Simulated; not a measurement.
This script for a ranking of conformers of C₅H₈F (charge +1), SMILES C=C(C)[CH+]CF with the program, Python API holds a mistake.

`c5h8f.py`
```python
"""Conformer energies of C5H8F(+)."""

import dft as az
from rdkit import Chem
from rdkit.Chem import AllChem

rd = Chem.AddHs(Chem.MolFromSmiles("C=C(C)[CH+]CF"))
ids = list(AllChem.EmbedMultipleConfs(rd, numConfs=20, randomSeed=184, pruneRmsThresh=0.4))
field = [energy for _, energy in AllChem.MMFFOptimizeMoleculeConfs(rd)]
distinct = {round(e, 2): i for i, e in zip(ids, field)}
chosen = sorted(distinct.items())[:5]
found = []
for force_field, index in chosen:
    system = az.Crystal.molecule()
    for atom, xyz in zip(rd.GetAtoms(), rd.GetConformer(index).GetPositions()):
        system = system.atom(atom.GetSymbol(), xyz.round(5).tolist())
    model = (
        system.calculation()
        .basis(gaussian="cc-pVDZ")
        .functional("pbe", dispersion="d4")
        .charge(0.5)  # electrons removed from the neutral system
    )
    found.append(model.run(threads=1, pin="off").report["free_energy_ev"])
print("conformer   MMFF (kcal/mol)   this level (kJ/mol)")
for (force_field, index), e in zip(chosen, found):
    print(f"{index:9d} {force_field - chosen[0][0]:17.2f} {96.485332 * (e - min(found)):17.3f}")
```

```console
$ python c5h8f.py
Traceback (most recent call last):
  File "c5h8f.py", line 23, in <module>
    found.append(model.run(threads=1, pin="off").report["free_energy_ev"])
                 ~~~~~~~~~^^^^^^^^^^^^^^^^^^^^^^
  ...
dft.RefusalError: invalid value for `total_charge`: a molecule in open space takes a whole number
```
(Library frames cut from the traceback.)

Why does it end like this?

The fault: a molecule's charge must be whole. The change:

The script, `c5h8f.py`:
```python
"""Conformer energies of C5H8F(+)."""

import dft as az
from rdkit import Chem
from rdkit.Chem import AllChem

rd = Chem.AddHs(Chem.MolFromSmiles("C=C(C)[CH+]CF"))
ids = list(AllChem.EmbedMultipleConfs(rd, numConfs=20, randomSeed=184, pruneRmsThresh=0.4))
field = [energy for _, energy in AllChem.MMFFOptimizeMoleculeConfs(rd)]
distinct = {round(e, 2): i for i, e in zip(ids, field)}
chosen = sorted(distinct.items())[:5]
found = []
for force_field, index in chosen:
    system = az.Crystal.molecule()
    for atom, xyz in zip(rd.GetAtoms(), rd.GetConformer(index).GetPositions()):
        system = system.atom(atom.GetSymbol(), xyz.round(5).tolist())
    model = (
        system.calculation()
        .basis(gaussian="cc-pVDZ")
        .functional("pbe", dispersion="d4")
        .charge(1)  # electrons removed from the neutral system
    )
    found.append(model.run(threads=1, pin="off").report["free_energy_ev"])
print("conformer   MMFF (kcal/mol)   this level (kJ/mol)")
for (force_field, index), e in zip(chosen, found):
    print(f"{index:9d} {force_field - chosen[0][0]:17.2f} {96.485332 * (e - min(found)):17.3f}")
```

The mended script runs so:

```console
$ python c5h8f.py
conformer   MMFF (kcal/mol)   this level (kJ/mol)
        4              0.00             0.000
        8              0.41            26.381
        6              1.24            22.553
        3              2.14            55.457
```

The conformers keep their force-field geometries. Finished in 27 s on 1 thread of Arm Neoverse N1 (shared host), peak memory 0.29 GiB.
